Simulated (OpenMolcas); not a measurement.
# quartet Si2NH6 at 6 levels

Aim: a comparison of 6 runs (UHF/3-21G, UHF/6-311+G**, UB3LYP/6-31G*, U-r2SCAN/6-311+G**, UB3LYP/6-311+G**, UM06-L/6-311+G**) of quartet Si2NH6. 

Program for the calculation: OpenMolcas 26.06.

### 1 The molecule

Si2NH6 has 9 atoms, charge 0, and is taken as a quartet. As SMILES of the parent species, `N[SiH][SiH3]`. Geometry: relaxed at PBE0-D4/def2-TZVP. This is one conformer, not always the lowest. That shape belongs to the parent species and isn't relaxed for this state.

Bond lengths: N1–Si2 1.725 Å, Si2–Si3 2.338 Å, N1–H4 1.007 Å, N1–H5 1.007 Å, Si2–H6 1.494 Å, Si3–H7 1.491 Å, Si3–H8 1.490 Å, Si3–H9 1.488 Å. Some angles: N1–Si2–Si3 110.8°, N1–Si2–H6 105.7°, Si3–Si2–H6 112.7°, Si2–N1–H4 121.0°, Si2–N1–H5 120.5°, Si2–Si3–H7 114.8°, Si2–Si3–H8 108.4°, Si2–Si3–H9 108.6°, H4–N1–H5 111.4°, H7–Si3–H8 107.8°.

### 2 A single-point energy at UHF/3-21G (run 1)

coord.xyz reads:

```xyz
9

N     -0.800100     0.840300    -1.401300
Si    -0.412600     0.902100     0.278900
Si     0.627800    -1.077000     0.962500
H     -1.356700     0.089900    -1.777700
H     -0.920900     1.689300    -1.930000
H      0.461600     2.102100     0.448200
H      1.938500    -1.353900     0.307200
H     -0.282400    -2.217000     0.659800
H      0.833300    -1.021900     2.435300
```

job.input reads:

```
>>> EXPORT MOLCAS_PRINT=2
&gateway
baslib=$CurrDir
coord=coord.xyz
basis=3-21G
group=NoSym
&seward
&scf
uhf
spin=4
thresholds=1e-10 1e-07 1e-07 1e-05
prorbitals=1 1
```

The basis set 3-21G is read from a file made from the Basis Set Exchange's data (not shown).

Launch:

```
export MOLCAS_MEM=1860
pymolcas job.input > job.log
```

What it wrote:

```text
--- Start Module: gateway ---
[...]
--- Stop Module: gateway /rc=_RC_ALL_IS_WELL_ ---
--- Start Module: seward ---
[...]
      Basis functions           47
--- Stop Module: seward /rc=_RC_ALL_IS_WELL_ ---
--- Start Module: scf ---
[...]
       Convergence after  24 Iterations
[...]
::    Total SCF energy                               -632.1762018632
[...]
      Total spin, S                                     1.5047589463
[...]
      Total electronic charge=   41.000000
      Total            charge=   -0.000000
[...]
      Dipole Moment (debye):
      Origin of the operator (angstrom)=   -0.0593    0.0810    0.2007
                   X= -1.9409E+00               Y=  1.0061E+00               Z= -4.8040E+00           Total=  5.2781E+00
      Quadrupole Moment (debye*angstrom):
[...]
--- Stop Module: scf /rc=_RC_ALL_IS_WELL_ ---
[...]
```

Run time: 1.9 s. Hardware: 1 thread of Intel Xeon 6975P-C (Granite Rapids), shared host; peak memory 0.38 GiB.

### 3 A single-point energy at UHF/6-311+G(d,p) (run 2)

run.input reads:

```
* H6NSi2 Hartree-Fock

&GATEWAY
  BasLib
  $CurrDir
  Coord
  9
  angstrom
  N       -0.800100       0.840300      -1.401300
  Si      -0.412600       0.902100       0.278900
  Si       0.627800      -1.077000       0.962500
  H       -1.356700       0.089900      -1.777700
  H       -0.920900       1.689300      -1.930000
  H        0.461600       2.102100       0.448200
  H        1.938500      -1.353900       0.307200
  H       -0.282400      -2.217000       0.659800
  H        0.833300      -1.021900       2.435300
  Basis
  6-311pGss
  Group
  NoSym

&SEWARD

&SCF
  UHF
  Spin
  4
  Thresholds
  1e-10 1e-07 1e-07 1e-05
  PrOrbitals
  1 1
```

The basis set 6-311+G** is read from a file made from the Basis Set Exchange's data (not shown).

Launch:

```
export MOLCAS_MEM=1860
pymolcas run.input > run.log
```

What it wrote:

```text
--- Start Module: gateway ---
[...]
--- Stop Module: gateway /rc=_RC_ALL_IS_WELL_ ---
--- Start Module: seward ---
[...]
      Basis functions          118
--- Stop Module: seward /rc=_RC_ALL_IS_WELL_ ---
[...]
--- Start Module: scf ---
[...]
       Convergence after  25 Iterations
[...]
::    Total SCF energy                               -635.6249491698
[...]
      Total spin, S                                     1.5034507313
[...]
      Total electronic charge=   41.000000
      Total            charge=   -0.000000
[...]
      Dipole Moment (debye):
      Origin of the operator (angstrom)=   -0.0593    0.0810    0.2007
                   X=  8.3095E-01               Y= -3.6050E-01               Z=  2.8111E-01           Total=  9.4840E-01
      Quadrupole Moment (debye*angstrom):
[...]
--- Stop Module: scf /rc=_RC_ALL_IS_WELL_ ---
[...]
```

It took 25 s on 1 thread of Intel Xeon 6975P-C (Granite Rapids), shared host; peak memory 0.74 GiB.

Run 3 isn't shown in full; the table further down has it.

### 4 A single-point energy at U-r2SCAN/6-311+G(d,p) (run 4)

mol.input reads:

```
>>> EXPORT MOLCAS_PRINT=2

&gateway
 baslib=$CurrDir
 coord
 9
 angstrom
 N       -0.800100       0.840300      -1.401300
 Si      -0.412600       0.902100       0.278900
 Si       0.627800      -1.077000       0.962500
 H       -1.356700       0.089900      -1.777700
 H       -0.920900       1.689300      -1.930000
 H        0.461600       2.102100       0.448200
 H        1.938500      -1.353900       0.307200
 H       -0.282400      -2.217000       0.659800
 H        0.833300      -1.021900       2.435300
 basis=6-311pGss
 group=NoSym

&seward
 gridinput
 Grid=UltraFine
 End of Grid

&scf
 uhf
 spin=4
 ksdft=2
 1.0 MGGA_X_R2SCAN
 1.0 MGGA_C_R2SCAN
 thresholds=1e-10 1e-07 1e-07 1e-05
 prorbitals=1
```

The basis set 6-311+G** is read from a file made from the Basis Set Exchange's data (not shown).

Launch:

```
export MOLCAS_MEM=1860
pymolcas mol.input > mol.log
```

What it wrote:

```text
--- Start Module: gateway ---
[...]
--- Stop Module: gateway /rc=_RC_ALL_IS_WELL_ ---
--- Start Module: seward ---
[...]
      Basis functions          118
--- Stop Module: seward /rc=_RC_ALL_IS_WELL_ ---
[...]
--- Start Module: scf ---
[...]
       Convergence after  31 Iterations
[...]
::    Total KS-DFT energy                            -637.0481709957
[...]
      Total spin, S                                     1.5018518608
[...]
      Dipole Moment (debye):
      Origin of the operator (angstrom)=   -0.0593    0.0810    0.2007
                   X= -6.7817E-02               Y= -5.4448E-01               Z= -7.9338E-01           Total=  9.6463E-01
      Quadrupole Moment (debye*angstrom):
[...]
--- Stop Module: scf /rc=_RC_ALL_IS_WELL_ ---
[...]
```

Run time: 2.3 min. Hardware: 1 thread of Intel Xeon 6975P-C (Granite Rapids), shared host; peak memory 0.74 GiB.

Run 5 isn't shown in full; the table further down has it.

### 5 A single-point energy at UM06-L/6-311+G(d,p) (run 6)

test.inp reads:

```
* H6NSi2 Kohn-Sham DFT
&GATEWAY
BASLIB
$CurrDir
COORD
9
bohr
N     -1.51196987     1.58793686    -2.64807322
Si    -0.77970100     1.70472194     0.52704462
Si     1.18637006    -2.03523504     1.81886139
H     -2.56379143     0.16988638    -3.35936613
H     -1.74024879     3.19231434    -3.64717142
H      0.87229758     3.97239329     0.84697525
H      3.66323409    -2.55850020     0.58052387
H     -0.53365866    -4.18952282     1.24684130
H      1.57470878    -1.93111113     4.60205003
BASIS
6-311pGss
GROUP
NoSym
&SEWARD
GRIDINPUT
Grid=UltraFine
End of Grid
&SCF
UHF
SPIN
4
KSDFT
M06L
THRESHOLDS
1e-10 1e-07 1e-07 1e-05
PRORBITALS
0
```

The basis set 6-311+G** is read from a file made from the Basis Set Exchange's data (not shown).

Launch:

```
export MOLCAS_MEM=1860
pymolcas test.inp > test.log
```

What it wrote:

```text
--- Start Module: gateway ---
[...]
--- Stop Module: gateway /rc=_RC_ALL_IS_WELL_ ---
--- Start Module: seward ---
[...]
      Basis functions          118
--- Stop Module: seward /rc=_RC_ALL_IS_WELL_ ---
[...]
--- Start Module: scf ---
[...]
       Convergence after  36 Iterations
[...]
::    Total KS-DFT energy                            -637.1122119360
[...]
      Total spin, S                                     1.5020549176
[...]
      Total electronic charge=   41.000000
      Total            charge=   -0.000000
[...]
      Dipole Moment (debye):
      Origin of the operator (angstrom)=   -0.0593    0.0810    0.2007
                   X= -5.6377E-01               Y=  7.9619E-03               Z= -1.6569E+00           Total=  1.7502E+00
      Quadrupole Moment (debye*angstrom):
[...]
--- Stop Module: scf /rc=_RC_ALL_IS_WELL_ ---
[...]
```

Run time: 2.6 min. Hardware: 1 thread of Intel Xeon 6975P-C (Granite Rapids), shared host; peak memory 0.73 GiB.

### 6 Overview of the runs

| run | level | integration grid | energy (Eh) | dipole moment (D) | HOMO energy (eV) | ⟨S²⟩ | wall time |
| --- | --- | --- | --- | --- | --- | --- | --- |
| 1 | UHF/3-21G | – | -632.176202 | 5.28 | -3.05 | 3.769 | 1.9 s |
| 2 | UHF/6-311+G** | – | -635.624949 | 0.95 | -3.77 | 3.764 | 25 s |
| 3 | UB3LYP/6-31G* (spherical functions) | UltraFine | -637.081953 | 2.42 | -1.72 | 3.755 | 37 s |
| 4 | U-r2SCAN/6-311+G** | UltraFine | -637.048171 | 0.96 | -2.09 | 3.757 | 2.3 min |
| 5 | UB3LYP/6-311+G** | UltraFine | -637.177513 | 0.59 | -2.47 | 3.756 | 86 s |
| 6 | UM06-L/6-311+G** | UltraFine | -637.112212 | 1.75 | -1.56 | 3.758 | 2.6 min |

### 7 Summary of results

| quantity | value |
| --- | --- |
| run 6: total energy | -637.11221 Eh |
| run 6: dipole moment | 1.75 D |
| run 6: HOMO energy (highest over α and β) | -1.56 eV |
| run 6: ⟨S²⟩ | 3.758 |

The dipole moment (its size) runs from 0.59 D (UB3LYP/6-311+G**) to 5.28 D (UHF/3-21G). The two ends differ in method and basis. Totals of different functionals can't be ranked against each other. All runs together took 7.4 min, the longest 2.6 min.
